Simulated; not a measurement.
Solid ammonia was calculated with r²SCAN (PAW).

Run with plane-wave cutoff 560 eV, 8×8×8 k mesh, Fermi–Dirac smearing 0.01 eV, scalar-relativistic PAW data made under PBE.

Properties against volume:

Shape and atoms are relaxed at each volume.

```
V (Å³/atom)  P (GPa)  direct gap at Γ (eV)
-----------  -------  --------------------
7.544           0.34                 5.064
7.701           0.14                 5.013
7.858           0.00                 4.965
8.015          -0.15                 4.921
8.173          -0.28                 4.881
```

A straight line through the gaps at Γ against ln V gives a volume deformation potential dE_g(Γ)/d ln V of -2.3 eV: the gap at Γ widens under compression.

Note: the cell comes from a level without a dispersion term, which matters for the spacing of layers, chains or molecules; the bulk modulus comes from volumes at which shape and atoms were relaxed.

The program is a quantum-chemistry and plane-wave code.
